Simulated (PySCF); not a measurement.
Compound: thioacetone, C₃H₆S.
Numbering: `[CH3:1][C:2]([CH3:3])=[S:4]` (hydrogens: H5, H6, H7 on C1; H8, H9, H10 on C3)

The calculation used BHandHLYP/6-31+G* geometry optimisation, gas phase (PySCF 2.14.0).

(1) List the bond lengths and angles at this level.

Answers

(1) 
| bond | length (Å) |
| --- | --- |
| C1–C2, C2–C3 | 1.499 |
| C2=S4 | 1.622 |
| C1–H5 and 5 like bonds | 1.088 |

Bonds in one row agree within 0.01 Å and their mean is given. A selection of angles:
| angle | degrees |
| --- | --- |
| C2–C1–H5 | 109.4 |
| C2–C1–H7 | 111.8 |
| H5–C1–H6 | 106.7 |
| H5–C1–H7 | 109.0 |
| C1–C2–C3 | 114.6 |
| C1–C2–S4 | 122.7 |

The 4 heavy atoms lie in one plane (0.000 Å rms).

Point group: C2 (every atom within 0.08 Å of its image). Not checked by BHandHLYP/6-31+G* frequencies.

The BHandHLYP/6-31+G* geometry optimisation behind this (10 atoms in its input) took 5 s of wall time on one thread of AMD EPYC 9R45, with a peak memory of 0.4 GiB. The host was shared with other jobs.
